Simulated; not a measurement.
Conformers of C$_{5}$H$_{12}$O, SMILES `CCCC(C)O`, each relaxed with PBE0-D4/def2-TZVP. CBS adds the triple-zeta coupled-cluster correction to the MP2 limit.

Not all of them had a frequency check.

Conformer A:

Cartesian coordinates in Å:
```
C -1.259 1.771 -0.740
C -1.538 0.358 -0.253
C -0.433 -0.222 0.619
C 0.898 -0.422 -0.092
C 1.954 -0.990 0.836
O 0.752 -1.224 -1.254
H -2.110 2.169 -1.297
H -1.066 2.448 0.098
H -0.392 1.805 -1.403
H -2.473 0.350 0.318
H -1.694 -0.299 -1.113
H -0.269 0.426 1.489
H -0.754 -1.193 1.021
H 1.250 0.541 -0.475
H 2.894 -1.135 0.301
H 1.634 -1.959 1.236
H 2.134 -0.325 1.683
H 0.473 -2.101 -0.974
```

Conformer B:

```xyz
18

C     1.195   -2.271   -0.588
C     1.158   -0.857   -0.035
C    -0.174   -0.167   -0.272
C    -0.256    1.230    0.325
C    -1.556    1.927   -0.028
O    -0.056    1.208    1.730
H     1.012   -2.282   -1.666
H     2.163   -2.746   -0.411
H     0.430   -2.897   -0.120
H     1.368   -0.866    1.038
H     1.955   -0.261   -0.494
H    -0.372   -0.103   -1.349
H    -0.988   -0.775    0.149
H     0.583    1.823   -0.056
H    -1.665    2.035   -1.110
H    -1.592    2.919    0.426
H    -2.413    1.351    0.336
H    -0.793    0.733    2.125
```

**Question.** Which is lowest in electronic energy at CCSD(T)/CBS (frozen core, def2 sets), and by how much? (Best estimate.)

**Answer.** Computed: B; A lies 1.4 kJ/mol higher. Gaps under about 2 kJ/mol don't settle the order.

**Question.** Give the energies relative to B (kJ/mol) with PBE-D4/def2-TZVPP, B3LYP-D4/def2-TZVPP, B2PLYP/def2-TZVPP, PBE0/def2-TZVPP, HF/def2-TZVPP, SCS-MP2/def2-QZVPP, HF/CBS(def2). (Best estimate.)

**Answer.** The program gave:
```json
{"level": "PBE-D4/def2-TZVPP", "A": "1.2"}
{"level": "B3LYP-D4/def2-TZVPP", "A": "1.1"}
{"level": "B2PLYP/def2-TZVPP", "A": "2.2"}
{"level": "PBE0/def2-TZVPP", "A": "2.5"}
{"level": "HF/def2-TZVPP", "A": "3.9"}
{"level": "SCS-MP2/def2-QZVPP", "A": "1.6"}
{"level": "HF/CBS(def2)", "A": "4.0"}
```

B3LYP here is the variant with VWN-RPA as its local correlation; programs differ in this.

Wall times of runs on species here (18 atoms): PBE-D4/def2-TZVPP single point (2 runs), 14 s each; PBE0-D4/def2-TZVPP single point (2 runs), 11 to 17 s each; B3LYP-D4/def2-TZVPP single point (2 runs), 11 to 19 s each; MP2/def2-QZVPP single point (2 runs), 21 s each; CCSD(T)/def2-TZVPP single point (2 runs), 38 to 44 s each; PBE0-D4/def2-TZVP relaxation (2 runs), 24 to 84 s each. They ran on one NVIDIA H100 GPU, with 2 threads of AMD EPYC 7R13. The hosts and some GPUs were shared, so the times are rough. The program was a development build.
